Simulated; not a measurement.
**AlNH (quartet): trial inputs and their diagnosis at distance Al1–H3 = 2.272 Å**

2 inputs are run for AlNH (quartet) as typed; the log has to tell whether the result can be used and what must change.

Method: the settings change from run to run; program: unnamed code, Gaussian basis.

13 further runs of the same task are left out: 10 that didn't finish, 3 set aside as unsound or not needed.

## (1) The geometry

The geometry derives from a PBE0/def2-TZVP stationary point (not a proven minimum). One bond is set to the value named and the two fragments are kept rigid.

3 atoms, charge 0, spin multiplicity 4.

Atoms are counted from 1 here; the program's logs count them from 0.

Bond lengths: Al1–N2 1.919 Å.

As a file:

```xyz
3
AlHN
Al    0.00000   -0.11854    0.60979
N     0.00000    0.09365   -1.29738
H     0.00000    1.87178    1.70552
```

## (2) Attempt 1

The input, in.yaml:

```yaml
crystal:
  periodic: [false, false, false]
  atoms:
    - {symbol: Al, position_ang: [0.000000, -0.118539, 0.609786]}
    - {symbol: N, position_ang: [0.000000, 0.093649, -1.297382]}
    - {symbol: H, position_ang: [0.000000, 1.871777, 1.705517]}
basis:
  gaussian: {orbitals: 6-31G}
magnetization: {spin_polarized: false, initial_magnetization: 3}
correlation: {method: sc_nevpt2, electrons: valence}
accuracy: high
scf: {lower_state_search: off}
```

Launch:

```
> dft run in.yaml --threads 1 --pin off --events-out ev --progress --plain --max-ram 2393MiB
```

The program printed:

```text
Error: this correlation method needs an active space: name one as the reference
```

Wall time 0.03 s (1 thread of Intel Xeon 6975P-C, shared host).

Diagnosis: The run was refused. This method needs an active space and has none. To mend it, add an active_space block.

## (3) Attempt 2

The input, in.yaml:

```yaml
crystal:
  periodic: [false, false, false]
  atoms:
    - {symbol: Al, position_ang: [0.000000, -0.118539, 0.609786]}
    - {symbol: N, position_ang: [0.000000, 0.093649, -1.297382]}
    - {symbol: H, position_ang: [0.000000, 1.871777, 1.705517]}
basis:
  gaussian: {orbitals: STO-3G}
magnetization: {spin_polarized: false, initial_magnetization: 3}
hamiltonian: {xc: pbe}
correlation: {method: sc_nevpt2, electrons: all, active_space: {window: {electrons: 5, orbitals: 5}}}
accuracy: high
scf: {lower_state_search: full}
```

Launched as before.

The program printed:

```text
Error: invalid value for `correlation.active_space`: it starts from restricted Hartree–Fock orbitals; set hamiltonian.xc: hf without magnetization.spin_polarized
```

Wall time 0.03 s (1 thread of Intel Xeon 6975P-C, shared host).

What is wrong: The run was refused. An active space is asked on a functional's orbitals. To mend it, start from Hartree-Fock.

## (4) How the runs ended

| attempt | level | ended | cause | time |
| --- | --- | --- | --- | --- |
| 1 | 'sc_nevpt2'/6-31G | refused | this method needs an active space and has none | 0.03 s |
| 2 | NEVPT2(5,5)/STO-3G | refused | an active space is asked on a functional's orbitals | 0.03 s |

2 refused.
